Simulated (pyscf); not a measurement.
Optimised with ωB97X-D3(BJ)/def2-SVP in PySCF.

Q: PBE/def2-TZVP puts the barrier of F–SiH₂–SiH₃ + :HC–F [singlet] → disilane (H₃Si–SiH₃) + difluorocarbene (F–C:–F) [singlet] (concerted two-bond exchange; singlet surface; F–Si, C–H broken, H–Si, C–F formed) at 28.1 kcal/mol and the reaction energy at +3.1 kcal/mol, from the separated reactants. What do B3LYP-D3(BJ)/def2-TZVP, PBE0-D3(BJ)/def2-TZVP, ωB97M-D3(BJ)/def2-TZVP give on the same structures?

A: B3LYP-D3(BJ): ΔE‡ = 38.8 kcal/mol, ΔE = +8.1 kcal/mol; PBE0-D3(BJ): ΔE‡ = 33.1 kcal/mol, ΔE = +4.8 kcal/mol; ωB97M-D3(BJ): ΔE‡ = 40.3 kcal/mol, ΔE = +7.0 kcal/mol. PBE's barrier lies under all of them, by 4.9 to 12.2 kcal/mol. Its reaction energy lies under all of them, by 1.7 to 5.0 kcal/mol. Low barriers are usual for a GGA, whose delocalisation error favours stretched bonds. One saddle was located; it need not be the lowest between these sides. A restricted singlet here is unstable towards spin polarisation, as is usual where a triplet lies low; its energy is less safe.
